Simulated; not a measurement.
Input:

```yaml
crystal:
  periodic: [false, false, false]
  atoms:
    - { symbol: C, position_ang: [-1.01, -0.5797, 0.4758] }
    - { symbol: C, position_ang: [0.141, 0.0708, -0.195] }
    - { symbol: "N", position_ang: [1.359, -0.2473, 0.291] }
    - { symbol: C, position_ang: [0.14, 0.8701, -1.2367] }
    - { symbol: S, position_ang: [-0.0277, 1.9518, -2.6713] }
    - { symbol: H, position_ang: [-1.1498, -0.1603, 1.4932] }
    - { symbol: H, position_ang: [-0.9459, -1.624, 0.4878] }
    - { symbol: H, position_ang: [1.13786, 0.68091, -0.841] }
    - { symbol: H, position_ang: [2.1263, 0.4416, 0.1194] }
    - { symbol: H, position_ang: [1.3942, -0.5119, 1.3109] }
basis:
  gaussian: { orbitals: def2-mTZVP }
hamiltonian:
  xc: pbe0
  dispersion: d4
relax:
  f_tol: 0.02
  max_steps: 50
```

Launched with:

```bash
$ dft run input.yaml --threads 2 --pin off --max-ram 3072MiB --backend cpu --events-out ev --progress --plain --runs-dir out
```

Hardware: 2 threads of Intel(R) Xeon(R) Platinum 8488C (Sapphire Rapids), with other jobs on the host.

Q: Roughly how long does this run take, and how much memory?

A: 50 s, with a peak of 0.26 GiB, for 22 ionic steps.
